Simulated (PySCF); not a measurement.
Spectrum to structure. Method: TDDFT wB97X-D/def2-SVPD, vertical, gas phase, core orbitals frozen in the response (PySCF 2.14.0, density-fitted response routines). Geometries: PBE0-D3(BJ)/def2-SVP, one conformer each.

```json
{"state": "S1", "λ (nm)": "142.2", "f": "0.0002"}
{"state": "S2", "λ (nm)": "139.5", "f": "0.0005"}
{"state": "S3", "λ (nm)": "138.4", "f": "0.023"}
{"state": "S4", "λ (nm)": "131.8", "f": "0.0051"}
{"state": "S5", "λ (nm)": "131.2", "f": "0.058"}
{"state": "S6", "λ (nm)": "130.7", "f": "0.021"}
```

Orbital energies (eV): HOMO-3 -11.21, HOMO-2 -10.71, HOMO-1 -10.67, HOMO -10.57, LUMO 2.44, LUMO+1 2.91, LUMO+2 3.12.

Question: Which structure fits? All have the formula C6H12.
A. `C/C=C(/C)CC`
B. `C=CCC(C)C`
C. `CC1CCCC1`
D. `C=C(CCC)C`

Answer: C. Its S1, at 8.72 eV, is the highest among the candidates; the nearest of the others has S1 at 7.38 eV. S1 is HOMO→LUMO (65%), HOMO→LUMO+1 (15%). Löwdin shares by element: HOMO carbon 52% or more (atoms not listed hold the other 48%); LUMO carbon 38% or more (atoms not listed hold the other 62%). At the same level the other candidates give, for their lowest levels:
- `C/C=C(/C)CC`: 185 nm (f 0.039); 176 nm (f 0.423); 164 nm (f 0.022); 160 nm (f 0.021); 156 nm (f 0.007); T1 4.32 eV; HOMO -8.42, LUMO 2.28 eV
- `C=CCC(C)C`: 168 nm (f 0.444); 164 nm (f 0.036); 155 nm (f 0.002); 153 nm (f 0.000); 147 nm (f 0.030); T1 4.48 eV; HOMO -9.21, LUMO 2.12 eV
- `C=C(C)CCC`: 175 nm (f 0.247); 173 nm (f 0.152); 154 nm (f 0.022); 154 nm (f 0.004); 150 nm (f 0.016); T1 4.41 eV; HOMO -8.88, LUMO 2.14 eV
Triplets come from the Tamm–Dancoff approximation.

Run times: 4 timed runs behind this (TDDFT wB97X-D/def2-SVPD; inputs of 18 atoms) needed 52 to 87 s of wall time each, on one thread of Arm Neoverse V1 (where recorded). Some hosts were shared with other jobs, which can slow a run.
